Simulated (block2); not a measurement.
# DMRG/ANO-RCC-MB run of SiH2F (SMILES F[SiH2]), part 2 of 2

block2 0.5.4. Earlier steps stand in the parts before.

## Step 3: The distorted shape: a single-point energy at DMRG/ANO-RCC-MB

make_fcidump.py

```python
from pyscf import ao2mo, cc, dft, gto, mcscf, mp, scf
from pyscf.tools import fcidump

mol = gto.M(atom="""
F      4.28554925     2.60315443    -1.07416946
Si    -0.23083005    -0.50062624    -0.46651669
H     -2.30533359     1.28221697    -0.49442794
H      0.25792872    -2.00526398     1.76504199
""", basis="ano-rcc-mb", unit="bohr", charge=0, spin=1, verbose=3, max_memory=2000)
print("basis functions                = %d" % (mol.nao))
mf = scf.ROHF(mol)
mf.conv_tol = 1e-10
mf.max_cycle = 200
mf.kernel()
if not mf.converged:
    mf = mf.newton().run(mf.mo_coeff, mf.mo_occ)
print("E(HF)                          = %.10f" % (mf.e_tot))
# single-reference ladder for comparison
ref = scf.UHF(mol).run(mf.make_rdm1(), conv_tol=1e-10)
pt = mp.MP2(ref, frozen=6).run()
mycc = cc.CCSD(ref, frozen=6)
mycc.max_cycle = 150
mycc.kernel()
print(f"MP2 total energy               = {pt.e_tot:.10f}")
if mycc.converged:
    print(f"E(CCSD)                        = {mycc.e_tot:.10f}")
    print("E(CCSD(T))                     = %.10f" % (mycc.e_tot + mycc.ccsd_t()))
# a few density functionals on the same geometry and basis
ks = dft.UKS(mol, xc="r2scan").set(conv_tol=1e-9, verbose=3).run(mf.make_rdm1())
if ks.converged:
    print(f"E(r2SCAN)                      = {ks.e_tot:.8f}")
ks = dft.UKS(mol, xc="camb3lyp").set(conv_tol=1e-9, verbose=3).run(mf.make_rdm1())
if ks.converged:
    print(f"E(CAM-B3LYP)                   = {ks.e_tot:.8f}")
ks = dft.UKS(mol, xc="pbe").set(conv_tol=1e-9, verbose=3).run(mf.make_rdm1())
if ks.converged:
    print("E(PBE)                         = %.8f" % (ks.e_tot))
ks = dft.UKS(mol, xc="lda,vwn5").set(conv_tol=1e-9, verbose=3).run(mf.make_rdm1())
if ks.converged:
    print("E(SVWN5)                       = %.8f" % (ks.e_tot))
# rotate to MP2 natural orbitals
occ_no, mo = mcscf.addons.make_natural_orbitals(mp.MP2(mf.to_uhf(), frozen=6).run())
mf.mo_coeff = mo
# FCIDUMP for the DMRG program
cas = mcscf.CASCI(mf, 10, 13)
h1, ecore = cas.get_h1eff()
fcidump.from_integrals("FCIDUMP", h1, cas.get_h2eff(), 10, 13, nuc=ecore, ms=1)
# FCI check
ci = mcscf.CASCI(mf, 10, (7, 6))
ci.fix_spin_(ss=0.75)
ci.fcisolver.conv_tol = 1e-10
ci.fcisolver.max_cycle = 200
ci.kernel()
print(f"E(FCI)                         = {ci.e_tot:.10f}")
```

input.conf

```
sym c1
orbitals FCIDUMP
nelec 13
spin 1
irrep 1
occ 2 2 2 2 2 2 1 0 0 0
cbias 0.2
schedule
0 12 1E-07 1E-03
4 25 1E-07 1E-04
6 50 1E-07 1E-04
9 100 1E-07 1E-05
12 100 1E-08 0.0
end
maxiter 18
sweep_tol 1E-06
noreorder
mem 2g
num_thrds 1
prefix ./tmp
outputlevel 1
onepdm
```

Started as:

```bash
$ python make_fcidump.py && block2main input.conf
```

Standard output:

```text
$ python make_fcidump.py
basis functions                = 16
SCF not converged.
SCF energy = -389.029679639832
converged SCF energy = -389.198730851529
E(HF)                          = -389.1987308515
converged SCF energy = -389.198394640944  <S^2> = 0.76191846  2S+1 = 2.0118832
E(UMP2) = -389.224460573135  E_corr = -0.0260659321912003
E(SCS-UMP2) = -389.229118047324  E_corr = -0.0307234063802859
UCCSD not converged
E(UCCSD) = -389.2408727335969  E_corr = -0.04247809265329826
MP2 total energy               = -389.2244605731
converged SCF energy = -390.132215545748  <S^2> = 0.88181318  2S+1 = 2.1277342
E(r2SCAN)                      = -390.13221555
converged SCF energy = -390.179032261585  <S^2> = 1.1004158  2S+1 = 2.3241478
E(CAM-B3LYP)                   = -390.17903226

WARN: HOMO -0.177071705203519 >= LUMO -0.176494109142315

WARN: HOMO 0.0606419966944842 >= LUMO 0.055948601698278

WARN: HOMO 0.0889356047437408 >= LUMO 0.0842088142176916

WARN: HOMO 0.089543011513301 >= LUMO 0.0870749482523596

WARN: HOMO 0.0733294915483393 >= LUMO 0.0738754577301876

SCF not converged.
SCF energy = -387.973239114072 after 50 cycles  <S^2> = 1.6160567  2S+1 = 2.7320738

WARN: HOMO -0.123307812155166 >= LUMO -0.123490136928268

converged SCF energy = -388.371819240478  <S^2> = 0.76545916  2S+1 = 2.0153999
E(SVWN5)                       = -388.37181924
E(UMP2) = -389.224684662051  E_corr = -0.0259538105223877
E(SCS-UMP2) = -389.229322213726  E_corr = -0.0305913621968408
CASCI E = -389.265717517186  E(CI) = -39.0454818315405  S^2 = 0.7500000
E(FCI)                         = -389.2657175172

$ block2main input.conf

********************************** INPUT START **********************************
sym                                                             c1
orbitals                                                   FCIDUMP
nelec                                                           13
spin                                                             1
irrep                                                            1
occ                                            2 2 2 2 2 2 1 0 0 0
cbias                                                          0.2
maxiter                                                         18
sweep_tol                                                    1E-06
noreorder
mem                                                             2g
num_thrds                                                        1
prefix                                                       ./tmp
outputlevel                                                      1
onepdm
schedule                  Sweep   0-   3 : Mmps =    12 Noise =     0.001 DavTol =     1e-07
                          Sweep   4-   5 : Mmps =    25 Noise =    0.0001 DavTol =     1e-07
                          Sweep   6-   8 : Mmps =    50 Noise =    0.0001 DavTol =     1e-07
                          Sweep   9-  11 : Mmps =   100 Noise =     1e-05 DavTol =     1e-07
                          Sweep  12-  17 : Mmps =   100 Noise =         0 DavTol =     1e-08
********************************** INPUT END   **********************************

SPIN ADAPTED - REAL DOMAIN - DOUBLE PREC
qc mpo type =  QCTypes.Conventional
 UseMainStack = 0 MinDiskUsage = 1 MinMemUsage = 0 IBuf = 0 OBuf = 0
 FPCompression: prec = 1.00e-16 chunk = 1024
 IMain = 0 B / 134 MB DMain = 0 B / 687 MB ISeco = 0 B / 57.2 MB DSeco = 0 B / 1.01 GB
 OpenMP = 1 TBB = 0 BLIS = 0 MKL = NONE  SeqType = Tasked AlignType = None MKLIntLen = 4
 THREADING = 2 layers : Global | Operator BatchedGEMM
 NUMBER : Global = 1 Operator = 1 Quanta = 0 MKL = 1
 COMPLEX = 1 SINGLE-PREC = 1 KSYMM = 0
read integral finished 0.006601996952667832
integral sym error =            0
MinMPOMemUsage =  False
MPS =  CCRRRRRRRR 0 2 < N=13 S=1/2 PG=0 >
GS INIT MPS BOND DIMS =       1     3    10    20    22    21    22    17    15     4     1
pre-mpo memory usage =  154 MB
build mpo start ...
build mpo finished ... Tread = 0.000 Twrite = 0.000 T = 0.009
simpl mpo start ...
simpl mpo finished ... Tread = 0.000 Twrite = 0.000 T = 0.024
GS MPO BOND DIMS =      15    22    33    48    67    48    33    22    15     1
build 1pdm mpo 0.07020241999998689
build identity mpo 0.07146793999709189
memory usage =  161 MB
para mpo finished 0.07226951199118048
env init finished 0.12098115601111203

Sweep =    0 | Direction =  forward | Bond dimension =   12 | Noise =  1.00e-03 | Dav threshold =  1.00e-07
Time elapsed =      0.289 | E =    -389.2544159063 | DW = 1.59284e-03

Sweep =    1 | Direction = backward | Bond dimension =   12 | Noise =  1.00e-03 | Dav threshold =  1.00e-07
Time elapsed =      0.391 | E =    -389.2563448125 | DE = -1.93e-03 | DW = 2.91890e-03

Sweep =    2 | Direction =  forward | Bond dimension =   12 | Noise =  1.00e-03 | Dav threshold =  1.00e-07
Time elapsed =      0.490 | E =    -389.2601485440 | DE = -3.80e-03 | DW = 2.64984e-03

Sweep =    3 | Direction = backward | Bond dimension =   12 | Noise =  1.00e-03 | Dav threshold =  1.00e-07
Time elapsed =      0.588 | E =    -389.2602082243 | DE = -5.97e-05 | DW = 4.56873e-03

Sweep =    4 | Direction =  forward | Bond dimension =   25 | Noise =  1.00e-04 | Dav threshold =  1.00e-07
Time elapsed =      0.712 | E =    -389.2611286812 | DE = -9.20e-04 | DW = 1.81014e-04

Sweep =    5 | Direction = backward | Bond dimension =   25 | Noise =  1.00e-04 | Dav threshold =  1.00e-07
Time elapsed =      0.895 | E =    -389.2633510254 | DE = -2.22e-03 | DW = 7.94217e-04

Sweep =    6 | Direction =  forward | Bond dimension =   50 | Noise =  1.00e-04 | Dav threshold =  1.00e-07
Time elapsed =      1.173 | E =    -389.2652516781 | DE = -1.90e-03 | DW = 5.18938e-05

Sweep =    7 | Direction = backward | Bond dimension =   50 | Noise =  1.00e-04 | Dav threshold =  1.00e-07
Time elapsed =      1.500 | E =    -389.2655547326 | DE = -3.03e-04 | DW = 1.10841e-04

Sweep =    8 | Direction =  forward | Bond dimension =   50 | Noise =  1.00e-04 | Dav threshold =  1.00e-07
Time elapsed =      1.825 | E =    -389.2656979877 | DE = -1.43e-04 | DW = 1.13277e-04

Sweep =    9 | Direction = backward | Bond dimension =  100 | Noise =  1.00e-05 | Dav threshold =  1.00e-07
Time elapsed =      2.364 | E =    -389.2657164713 | DE = -1.85e-05 | DW = 2.84462e-07

Sweep =   10 | Direction =  forward | Bond dimension =  100 | Noise =  1.00e-05 | Dav threshold =  1.00e-07
Time elapsed =      2.853 | E =    -389.2657173930 | DE = -9.22e-07 | DW = 1.01469e-06

Sweep =   11 | Direction = backward | Bond dimension =  100 | Noise =  1.00e-05 | Dav threshold =  1.00e-07
Time elapsed =      3.364 | E =    -389.2657174369 | DE = -4.39e-08 | DW = 2.83283e-07

Sweep =   12 | Direction =  forward | Bond dimension =  100 | Noise =  0.00e+00 | Dav threshold =  1.00e-08
Time elapsed =      3.898 | E =    -389.2657174782 | DE = -4.13e-08 | DW = 7.45725e-07

Final canonical form =  LLLLLLLLLC 8
DMRG Energy = -389.265717478236070
npdm string = ['(C+D)0']

Build NPDM MPO | Nsites =    10 | Nmaxops =  2 | SymbolFree = T | Cutoff = 0.00e+00
 Site =     0 /    10 .. L =        4 R =        1 M =            0 Tmid = 0.000 T = 0.000
 Site =     1 /    10 .. L =        4 R =       19 M =           19 Tmid = 0.000 T = 0.000
 Site =     2 /    10 .. L =        4 R =       17 M =           17 Tmid = 0.000 T = 0.000
 Site =     3 /    10 .. L =        4 R =       15 M =           15 Tmid = 0.000 T = 0.000
 Site =     4 /    10 .. L =        4 R =       13 M =           13 Tmid = 0.000 T = 0.000
 Site =     5 /    10 .. L =        4 R =       11 M =           11 Tmid = 0.000 T = 0.000
 Site =     6 /    10 .. L =        4 R =        9 M =            9 Tmid = 0.000 T = 0.000
 Site =     7 /    10 .. L =        4 R =        7 M =            7 Tmid = 0.000 T = 0.000
 Site =     8 /    10 .. L =        4 R =        5 M =            5 Tmid = 0.000 T = 0.000
 Site =     9 /    10 .. L =        1 R =        4 M =            4 Tmid = 0.000 T = 0.000
Ttotal =      0.000

Expectation | Direction = backward | BRA bond dimension =  100 | KET bond dimension =  100
Time elapsed =      0.072
NPDM Sorting | Nsites =    10 | Nmaxops =  2 | DotSite = 2 | SymbolFree = T | Compressed = T | LowMem = F | Mem = 800 B
Ttotal =      0.000

DMRG OCC =   2.000 1.920 1.819 1.959 1.190 1.966 1.296 0.032 0.022 0.796
```

It took 43 s on 1 thread of Arm Neoverse N1, shared host; peak memory 0.18 GiB.

## Step 4: Summary of results

This closing draws on all 2 parts.

Level: DMRG/ANO-RCC-MB, 6 core orbitals frozen.

```
                                                          quantity          value
                              run 1, DMRG/ANO-RCC-MB: total energy  -389.32596 Eh
                                     distorted shape: total energy  -389.26572 Eh
energy change with the F1–Si2 bond stretched from 1.621 to 2.918 Å       1.639 eV
```

In words: With the F1–Si2 bond stretched from 1.621 to 2.918 Å the energy rises by 1.64 eV (38 kcal/mol). The first shape isn't relaxed at this level, so the change isn't measured from a minimum. The minimal basis adds a large error of its own. The basis (run 1, DMRG/ANO-RCC-MB) was made for a relativistic Hamiltonian, but the run is non-relativistic. The basis (distorted shape) was made for a relativistic Hamiltonian, but the run is non-relativistic.
